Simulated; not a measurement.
Relative energies of C3H8S isomers

2 of its isomers, all singlets with charge 0: A = ethyl methyl sulfide `CCSC`; B = 2-propanethiol `CC(C)S`.

Shapes, held fixed at every level: PBE0-D4/def2-TZVP. Flexible molecules stand in one conformer, not always the lowest. Programs: an electronic-structure code.

A:

```xyz
12

C    -0.7088    1.3348    0.1972
C    -0.4299    0.0866    1.0108
S     1.1976   -0.6460    0.7418
C     1.0146   -1.2528   -0.9393
H    -0.7019    1.1249   -0.8743
H    -1.6931    1.7424    0.4455
H     0.0420    2.1020    0.3947
H    -1.1896   -0.6806    0.8330
H    -0.4517    0.3120    2.0800
H     0.1741   -1.9460   -1.0164
H     0.8918   -0.4415   -1.6578
H     1.9318   -1.7907   -1.1811
```

B:

```xyz
12

C    -0.7182    0.9033   -0.6455
C     0.2292   -0.2616   -0.4241
C     0.9994   -0.1391    0.8778
S    -0.6237   -1.8660   -0.5603
H    -1.2462    0.8107   -1.5950
H    -1.4641    0.9489    0.1531
H    -0.1679    1.8493   -0.6423
H     0.9399   -0.3065   -1.2563
H     1.5692    0.7952    0.8983
H     0.3142   -0.1303    1.7302
H     1.6910   -0.9717    1.0098
H    -1.4457   -1.6875    0.4882
```

Enthalpies at 298 K in kJ/mol, with harmonic thermal terms from PBE0-D4/def2-TZVP. Measured gas-phase heats of formation: A CRC Handbook of Chemistry and Physics; B CRC Handbook of Chemistry and Physics.

```csv
level,kind,B − A
r2SCAN-D4/def2-TZVPP,meta-GGA,-13.7
B3LYP-D4/def2-TZVPP,global hybrid,-12.6
BHLYP-D4/def2-TZVPP,global hybrid,-14.2
PBE0-D4/def2-TZVPP,global hybrid,-13.1
MP2/def2-SVP,perturbation theory,-30.7
CCSD/def2-SVP,coupled cluster or CI,-30.6
CCSD(T)/def2-TZVPP,coupled cluster or CI,-18.7
CCSD(T)/CBS estimate,coupled cluster or CI,-16.5
measured,experiment,-16.6
```

Experiment puts B lowest of these. All levels agree on that. Absolute errors: CCSD(T)/CBS estimate 0.1; CCSD(T)/def2-TZVPP 2.1; BHLYP-D4/def2-TZVPP 2.4; r2SCAN-D4/def2-TZVPP 2.9; PBE0-D4/def2-TZVPP 3.5; B3LYP-D4/def2-TZVPP 4.0; CCSD/def2-SVP 14.0; MP2/def2-SVP 14.1 kJ/mol. The CBS estimate extrapolates MP2 from def2-TZVPP and def2-QZVPP and adds CCSD(T) − MP2 in the triple-zeta set, cores frozen.

Wall-clock times with 12 atoms in the input, where recorded: BHLYP-D4/def2-TZVPP single point (2 runs), 1.9 to 2.1 s each; CCSD(T)/def2-SVP single point (2 runs), 2.4 s each; r2SCAN-D4/def2-TZVPP single point (2 runs), 2.6 to 3 s each; B3LYP-D4/def2-TZVPP single point (2 runs), 2.8 to 3.3 s each; PBE0-D4/def2-TZVPP single point (2 runs), 1.8 to 6 s each; CCSD(T)/def2-TZVPP single point (2 runs), 49 to 59 s each; PBE0-D4/def2-TZVP vibrational analysis (2 runs), 93 s to 2.1 min each. They ran on 4 threads of Intel Xeon Platinum 8175M (where recorded). Each time covers all that its run computed. Some hosts were shared, and the program was a development build.
